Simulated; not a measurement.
Molecule: C₅H₄N, charge 0, multiplicity 2. SMILES: [c]1cccnc1
Coordinates optimised at B3LYP-D3(BJ)/def2-TZVP:
```xyz
10

N     -0.0103    -0.0614     1.3755
C      0.0111    -0.0508    -1.4211
C     -0.0095     1.0781     0.6871
C     -0.0006    -1.2201     0.6987
C      0.0099    -1.1984    -0.6747
C      0.0009     1.1460    -0.7023
H      0.0195    -0.0579    -2.5041
H     -0.0176     1.9883     1.2770
H     -0.0015    -2.1334     1.2804
H      0.0011     2.1033    -1.2084
```
Charge 0, spin multiplicity 2.

Wanted: atomisation energy, in kcal/mol. Conventions: non-relativistic; no spin-orbit coupling; 6-31G* and kin with 6d, 5d where marked; atomisation electronic, to ground-state atoms; UHF or UKS for open shells; no dispersion term unless named. Ab initio and DFT rows: single points at B3LYP-D3(BJ) geometries.

```json
[
 {"species": "[c]1cccnc1", "coefficient": "-1", "E at B3LYP/6-31G*, Eh": "-247.59660", "E at PBE0/def2-TZVPD, Eh": "-247.39080"},
 {"species": "C atom", "coefficient": "+5", "E at B3LYP/6-31G*, Eh": "-37.84628", "E at PBE0/def2-TZVPD, Eh": "-37.80543"},
 {"species": "H atom", "coefficient": "+4", "E at B3LYP/6-31G*, Eh": "-0.50027", "E at PBE0/def2-TZVPD, Eh": "-0.50104"},
 {"species": "N atom", "coefficient": "+1", "E at B3LYP/6-31G*, Eh": "-54.58449", "E at PBE0/def2-TZVPD, Eh": "-54.54388"}
]
```

 1 Eh = 627.5095 kcal/mol.

**Question.** Work the quantity out at each level.

**Answer.** 
- B3LYP/6-31G*: the sum of coefficient times E is 1.77963 Eh, or 1116.73 kcal/mol. Result: 1116.7 kcal/mol.
- PBE0/def2-TZVPD: the sum of coefficient times E is 1.81561 Eh, or 1139.31 kcal/mol. Result: 1139.3 kcal/mol.
